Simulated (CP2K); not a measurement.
# C2HNa (SMILES C#[C][Na]): GFN2-xTB

What is the energy change on altering one bond length of C2HNa at GFN2-xTB? 

The results are computed with CP2K 2026.2.

6 further runs of the same task are left out: 4 that didn't finish, 2 set aside as unsound or not needed.

## 1. The molecule

C2HNa has 4 atoms, charge 0, and is taken as a singlet. As SMILES, `C#[C][Na]`. The shape is that of a PBE0-D4/def2-TZVP optimisation.

Bond lengths: C1–C2 1.222 Å, C2–Na3 2.213 Å, C1–H4 1.067 Å. Angles: C1–C2–Na3 180.0°, C2–C1–H4 180.0°.

## 2. Energy and gradient at GFN2-xTB

Input file molecule.xyz:

```xyz
4

C     -0.068600     0.869500    -0.131400
C      0.043900    -0.335200     0.040400
Na     0.247400    -2.516600     0.351600
H     -0.167300     1.921800    -0.281000
```

Input file gas.inp:

```
&GLOBAL
 PROJECT_NAME gas
 RUN_TYPE ENERGY_FORCE
 PRINT_LEVEL MEDIUM
&END GLOBAL

&FORCE_EVAL
 METHOD QS
 &DFT
  &QS
   METHOD XTB
   EPS_DEFAULT 1.0E-10
   &XTB
    GFN_TYPE TBLITE
    &TBLITE
     METHOD GFN2
    &END TBLITE
    CHECK_ATOMIC_CHARGES F
   &END XTB
  &END QS
  &POISSON
   PERIODIC NONE
   POISSON_SOLVER ANALYTIC
  &END POISSON
  &SCF
   SCF_GUESS ATOMIC
   EPS_SCF 1.0E-06
   MAX_SCF 150
   ADDED_MOS 8
   &DIAGONALIZATION
    ALGORITHM STANDARD
   &END DIAGONALIZATION
   &MIXING
    METHOD DIRECT_P_MIXING
    ALPHA 0.4
   &END MIXING
   &SMEAR ON
    METHOD FERMI_DIRAC
    ELECTRONIC_TEMPERATURE [K] 300
   &END SMEAR
  &END SCF
  &PRINT
   &MOMENTS
    PERIODIC F
    REFERENCE COM
    MAX_MOMENT 1
   &END MOMENTS
   &MO ON
    ENERGIES T
    OCCUPATION_NUMBERS T
    NDIGITS 6
    &EACH
     QS_SCF 0
    &END EACH
    ADD_LAST NUMERIC
   &END MO
   &HIRSHFELD OFF
   &END HIRSHFELD
  &END PRINT
 &END DFT
 &SUBSYS
  &CELL
   ABC 12.4 16.4 12.6
   PERIODIC NONE
  &END CELL
  &TOPOLOGY
   COORD_FILE_NAME molecule.xyz
   COORD_FILE_FORMAT XYZ
   &CENTER_COORDINATES
   &END CENTER_COORDINATES
  &END TOPOLOGY
 &END SUBSYS
 &PRINT
  &FORCES ON
  &END FORCES
 &END PRINT
&END FORCE_EVAL
```

On the command line:

```sh
$ OMP_NUM_THREADS=1 cp2k.psmp -i gas.inp > gas.out 2>&1
```

The log of the run:

```text
CP2K| version string:                                       CP2K version 2026.2
[...]
 GLOBAL| Method name                                                        CP2K
[...]
 GLOBAL| Run type                                                   ENERGY_FORCE
[...]
                             - Atoms:                                          4
[...]
                             - Spherical basis functions:                     13
[...]
 Number of electrons:                                                         10
[...]
  *** SCF run converged in    24 steps ***
[...]
  Fermi energy:                                                -0.25511705133067
[...]
 TB_DIPOLE| Moment [Debye]          0.51324847      -5.50073783       0.78468059
 TB_DIPOLE| Derivative [a.u.]       0.00000000       0.00000000       0.00000000
[...]
 ENERGY| Total FORCE_EVAL ( QS ) energy [hartree]             -4.895630603984097
 FORCES| Atomic forces [hartree/bohr]
 FORCES|   Atom     x               y               z               |f|
 FORCES|      1  2.46767860E-03 -2.66138334E-02  3.81405406E-03   2.69987513E-02
 FORCES|      2 -2.51550382E-03  2.69791301E-02 -3.85201278E-03   2.73685810E-02
 FORCES|      3 -4.22839291E-04  4.54853363E-03 -6.50369859E-04   4.61420981E-03
 FORCES|      4  4.70664505E-04 -4.91383043E-03  6.88328575E-04   4.98407973E-03
 FORCES| Sum     1.46367293E-17  1.76074433E-16  2.16840434E-18
 FORCES| Total atomic force                                       1.76695053E-16
[...]
```

Run time: 0.44 s. Hardware: 1 thread of Arm Neoverse N1, shared host; peak memory 0.14 GiB.

## 3. The distorted shape

Input file molecule.xyz:

```xyz
4

C     -0.091101     1.110447    -0.165761
C      0.043900    -0.335200     0.040400
Na     0.247400    -2.516600     0.351600
H     -0.189801     2.162747    -0.315361
```

Input file gas.inp:

```
&GLOBAL
   PROJECT gas
   RUN_TYPE ENERGY_FORCE
   PRINT_LEVEL MEDIUM
&END GLOBAL
&FORCE_EVAL
   METHOD QS
   &DFT
      &QS
         METHOD XTB
         EPS_DEFAULT 1.0E-10
         &XTB
            GFN_TYPE TBLITE
            &TBLITE
               METHOD GFN2
            &END TBLITE
            CHECK_ATOMIC_CHARGES F
         &END XTB
      &END QS
      &POISSON
         PERIODIC NONE
         POISSON_SOLVER ANALYTIC
      &END POISSON
      &SCF
         SCF_GUESS ATOMIC
         EPS_SCF 1.0E-06
         MAX_SCF 150
         ADDED_MOS 8
         &DIAGONALIZATION
            ALGORITHM STANDARD
         &END DIAGONALIZATION
         &MIXING
            METHOD DIRECT_P_MIXING
            ALPHA 0.4
         &END MIXING
         &SMEAR ON
            METHOD FERMI_DIRAC
            ELECTRONIC_TEMPERATURE [K] 300
         &END SMEAR
      &END SCF
      &PRINT
         &MOMENTS
            PERIODIC F
            REFERENCE COM
            MAX_MOMENT 1
         &END MOMENTS
         &MO ON
            ENERGIES T
            OCCUPATION_NUMBERS T
            NDIGITS 6
            &EACH
               QS_SCF 0
            &END EACH
            ADD_LAST NUMERIC
         &END MO
         &HIRSHFELD OFF
         &END HIRSHFELD
      &END PRINT
   &END DFT
   &SUBSYS
      &CELL
         ABC 12.4 16.7 12.7
         PERIODIC NONE
      &END CELL
      &TOPOLOGY
         COORD_FILE_NAME molecule.xyz
         COORD_FILE_FORMAT XYZ
         &CENTER_COORDINATES
         &END CENTER_COORDINATES
      &END TOPOLOGY
   &END SUBSYS
   &PRINT
      &FORCES ON
      &END FORCES
   &END PRINT
&END FORCE_EVAL
```

On the command line:

```sh
$ OMP_NUM_THREADS=1 cp2k.psmp -i gas.inp -o gas.out
```

The log of the run:

```text
CP2K| version string:                                       CP2K version 2026.2
[...]
 GLOBAL| Method name                                                        CP2K
[...]
 GLOBAL| Run type                                                   ENERGY_FORCE
[...]
                             - Atoms:                                          4
[...]
                             - Spherical basis functions:                     13
[...]
 Number of electrons:                                                         10
[...]
  *** SCF run converged in    21 steps ***
[...]
  Fermi energy:                                                -0.26235537098335
[...]
 TB_DIPOLE| Moment [Debye]          0.54681602      -5.86084553       0.83608938
 TB_DIPOLE| Derivative [a.u.]       0.00000000       0.00000000       0.00000000
[...]
 ENERGY| Total FORCE_EVAL ( QS ) energy [hartree]             -4.816077612302741
 FORCES| Atomic forces [hartree/bohr]
 FORCES|   Atom     x               y               z               |f|
 FORCES|      1  2.18887628E-02 -2.34445834E-01  3.34383122E-02   2.37827853E-01
 FORCES|      2 -2.22554933E-02  2.38280481E-01 -3.39766352E-02   2.41717410E-01
 FORCES|      3 -6.12697473E-04  6.58721915E-03 -9.41696753E-04   6.68233844E-03
 FORCES|      4  9.79427983E-04 -1.04218666E-02  1.48001967E-03   1.05718987E-02
 FORCES| Sum     8.45677695E-18 -1.07552856E-16  3.40439482E-17
 FORCES| Total atomic force                                       1.13128795E-16
[...]
```

Wall time 0.42 s (1 thread of Arm Neoverse N1, shared host); peak memory 0.14 GiB.

## 4. Summary of results

Level: GFN2-xTB.

| quantity | value |
| --- | --- |
| first shape: total energy | -4.89563 Eh |
| first shape: dipole moment (from atomic charges alone) | 5.58 D |
| first shape: HOMO energy | -8.58 eV |
| first shape: LUMO energy | -6.03 eV |
| first shape: HOMO–LUMO gap | 2.55 eV |
| first shape: largest force on an atom | 1.407 eV/Å |
| distorted shape: total energy | -4.81608 Eh |
| distorted shape: dipole moment (from atomic charges alone) | 5.95 D |
| distorted shape: HOMO energy | -7.86 eV |
| distorted shape: LUMO energy | -6.43 eV |
| distorted shape: HOMO–LUMO gap | 1.43 eV |
| distorted shape: largest force on an atom | 12.430 eV/Å |
| energy change with the C1–C2 bond stretched from 1.222 to 1.467 Å | 2.165 eV |

**Reading.** With the C1–C2 bond stretched from 1.222 to 1.467 Å the energy rises by 2.16 eV (50 kcal/mol). The first shape isn't relaxed at this level, so the change isn't measured from a minimum. The largest force (first shape) is 1.41 eV/Å: the shape isn't a stationary point for this species at this level. The dipole (first shape) comes from point charges on the atoms alone, without atomic dipoles, so it is partial. The dipole (distorted shape) comes from point charges on the atoms alone, without atomic dipoles, so it is partial.
